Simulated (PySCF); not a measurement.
# OH (SMILES [OH]): UBLYP/aug-cc-pVTZ

What is the vertical doublet–quartet gap of OH at UBLYP/aug-cc-pVTZ? The job is set up through a Python script.

Program for the calculation: PySCF 2.14.0.

2 further runs of the same task are left out: 2 set aside as unsound or not needed. Runs told in other sessions of the task aren't counted.

## 1. Starting point

OH: 2 atoms, total charge 0, spin state doublet. As SMILES, `[OH]`. The coordinates come from a GFN2-xTB relaxation.

Bond lengths: O1–H2 0.963 Å.

## 2. The energy at UBLYP/aug-cc-pVTZ

calc.py reads:

```python
from pyscf import gto, dft

mol = gto.M(
    atom=[
    ('O', (0.411770, -0.131830, 0.212430)),
    ('H', (-0.411770, 0.131830, -0.212430)),
],
    verbose=3,
    max_memory=1860,
    spin=1,
    charge=0,
    basis='aug-cc-pvtz',
)

myscf = dft.UKS(mol)
myscf.xc = 'blyp'
myscf.conv_tol = 1e-10
myscf.grids.level = 5
myscf.kernel()
if not myscf.converged:
    myscf = myscf.newton().run(myscf.mo_coeff, myscf.mo_occ)

e_tot = myscf.e_tot
print('E(%s) = %.9f' % ('BLYP', e_tot))
```

Command:

```sh
$ OMP_NUM_THREADS=1 python calc.py
```

Log:

```text
WARN: HOMO -0.364090226851586 >= LUMO -0.364090226851585

converged SCF energy = -75.7553756053932  <S^2> = 0.75222251  2S+1 = 2.0022213
E(BLYP) = -75.755375605
```

Run time: 5.1 s. Hardware: 1 thread of Arm Neoverse V1, shared host; peak memory 0.32 GiB.

## 3. The quartet, same level

input.xyz reads:

```xyz
2

O      0.411770    -0.131830     0.212430
H     -0.411770     0.131830    -0.212430
```

input.py reads:

```python
from pyscf import gto, dft

molecule = gto.M(
    atom='input.xyz',
    charge=0,
    verbose=3,
    max_memory=1860,
    basis='aug-cc-pvtz',
    spin=3,
)

calc0 = dft.UKS(molecule, xc='blyp')
calc0.grids.level = 5
calc0.conv_tol = 1e-10
calc0.kernel()
if not calc0.converged:
    calc0 = calc0.newton().run(calc0.mo_coeff, calc0.mo_occ)

e_tot = calc0.e_tot
print('E(%s) = %.9f' % ('BLYP', e_tot))
```

Command:

```sh
$ OMP_NUM_THREADS=1 python input.py
```

Log:

```text
WARN: HOMO -0.0310494847105716 >= LUMO -0.364090230582877

WARN: HOMO -0.151411616829883 >= LUMO -0.577462527982029

WARN: HOMO -0.105014569952315 >= LUMO -0.445725711499787

WARN: HOMO -0.0939123098433026 >= LUMO -0.419721312639849

WARN: HOMO -0.096586740292528 >= LUMO -0.422294447854448

WARN: HOMO -0.0964116346695203 >= LUMO -0.422909015995067

WARN: HOMO -0.0964561728522035 >= LUMO -0.422942325683341

WARN: HOMO -0.0964492113902224 >= LUMO -0.422935942281012

WARN: HOMO -0.09644994634154 >= LUMO -0.422936545632699

WARN: HOMO -0.0964497581156909 >= LUMO -0.422936302651178

converged SCF energy = -75.4719683464985  <S^2> = 3.7522766  2S+1 = 4.0011382
E(BLYP) = -75.471968346
```

Run time: 4.5 s. Hardware: 1 thread of Arm Neoverse V1, shared host; peak memory 0.32 GiB.

## 4. Outcome

At UBLYP/aug-cc-pVTZ:

```
                                        quantity         value
                           doublet: total energy  -75.75538 Eh
                          doublet: dipole moment        1.60 D
     doublet: HOMO energy (highest over α and β)      -7.39 eV
      doublet: LUMO energy (lowest over α and β)      -6.56 eV
                                   doublet: ⟨S²⟩         0.752
                           quartet: total energy  -75.47197 Eh
                          quartet: dipole moment        2.60 D
     quartet: HOMO energy (highest over α and β)      -2.62 eV
                                   quartet: ⟨S²⟩         3.752
vertical energy of the quartet above the doublet      7.712 eV
```

At this shape the quartet lies 7.71 eV (744 kJ/mol) above the doublet.
